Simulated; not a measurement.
Input (CCSD(T)/aug-cc-pV(D+d)Z) for triplet P2, an excited state (the ground state is a singlet), at a fixed geometry. The reference is the UHF determinant with the lowest CCSD energy of those tried; it is a saddle point of the mean field, slightly above the UHF minimum. A basis named .json is the Basis Set Exchange file of that set.

Input:
```yaml
crystal:
  periodic: [false, false, false]
  atoms:
    - {symbol: P, position_ang: [-0.00000000, -0.00000000, -0.94474959]}
    - {symbol: P, position_ang: [0.00000000, 0.00000000, 0.94474959]}
basis:
  gaussian:
    orbitals: aug-cc-pV_D+d_Z.json
magnetization: {spin_polarized: true, initial_magnetization: 2}
correlation: {method: ccsd_t, electrons: outside_noble_gas}
```

Output:

```
Functional definition: HF
integrals: 0.06 GiB planned
650 factors; integrals over basis functions are off by at most 7.8e-4 eV
mean field: 0.18 GiB planned
mean field evaluation 1: about -18540.2228 eV, gradient 6.9e0 eV
mean field evaluation 2: about -18540.2310 eV, gradient 6.9e0 eV
mean field evaluation 4: about -18540.7697 eV, gradient 1.1e0 eV
mean field evaluation 8: about -18540.7922 eV, gradient 1.7e-3 eV
mean field evaluation 16: about -18540.8560 eV, gradient 7.0e-1 eV
mean field evaluation 32: about -18542.0872 eV, gradient 3.9e-2 eV
mean field evaluation 64: about -18541.6112 eV, gradient 5.7e0 eV
mean field evaluation 96: about -18540.3788 eV, gradient 8.1e0 eV
mean field evaluation 128: about -18541.3191 eV, gradient 1.5e-6 eV
mean field evaluation 160: about -18542.0862 eV, gradient 1.3e-1 eV
mean field evaluation 192: about -18541.9512 eV, gradient 1.6e0 eV
mean field evaluation 224: about -18542.0500 eV, gradient 9.8e-1 eV
mean field evaluation 256: about -18538.3259 eV, gradient 1.2e1 eV
mean field evaluation 288: about -18541.3191 eV, gradient 3.4e-3 eV
mean field evaluation 320: about -18540.8451 eV, gradient 7.0e-2 eV
mean field evaluation 352: about -18540.7922 eV, gradient 6.3e-3 eV
mean field evaluation 384: about -18542.0830 eV, gradient 7.6e-4 eV
mean field evaluation 416: about -18540.7922 eV, gradient 3.5e-4 eV
mean field evaluation 448: about -18538.3150 eV, gradient 6.0e-3 eV
mean field evaluation 480: about -18542.0830 eV, gradient 1.9e-3 eV
mean field evaluation 512: about -18541.3191 eV, gradient 5.0e-2 eV
mean field evaluation 544: about -18538.4309 eV, gradient 4.9e-1 eV
mean field evaluation 576: about -18541.3191 eV, gradient 2.3e-2 eV
mean field evaluation 608: about -18540.7922 eV, gradient 1.6e-2 eV
mean field evaluation 640: about -18541.1192 eV, gradient 3.6e0 eV
mean field evaluation 672: about -18540.7922 eV, gradient 7.4e-4 eV
mean field -18542.08741927 eV, -681.4091443798 hartree, gradient 2.1e-6 eV, S^2 2.118486; 21 other end points of the search recorded, 0 dependent functions left out
determinant -18542.08741927 eV, -681.4091443798 hartree, with singles and doubles -18547.96433598 eV, -681.6251170854 hartree
determinant -18541.31912848 eV, -681.3809102141 hartree, with singles and doubles -18547.33280120 eV, -681.6019086103 hartree
determinant -18540.84532702 eV, -681.3634983317 hartree, with singles and doubles -18547.23678026 eV, -681.5983799061 hartree
determinant -18540.79215940 eV, -681.3615444577 hartree, with singles and doubles -18547.26464910 eV, -681.5994040670 hartree
determinant -18542.08301290 eV, -681.4089824489 hartree, with singles and doubles -18547.97330023 eV, -681.6254465157 hartree
determinant -18542.08741927 eV, -681.4091443798 hartree, with singles and doubles -18547.97845074 eV, -681.6256357932 hartree
determinant -18542.08301290 eV, -681.4089824489 hartree, with singles and doubles -18547.98368069 eV, -681.6258279903 hartree
10 core orbitals not correlated
reference -18542.08301290 eV, -681.4089824489 hartree; 6, 4 occupied and 48, 50 virtual orbitals, 650 factors
second order -4.95359586 eV of doubles, -0.00000000 eV of singles
coupled cluster: 0.17 GiB planned
cycle   1  -5.90066807 eV  change   -2.9e-7 eV  update   2.1e-6
coupled cluster: 0.17 GiB planned
perturbative correction -0.30599931 eV, -0.0112452674 hartree
Total energy: -18548.28968029 eV, -681.6370732683 hartree
```
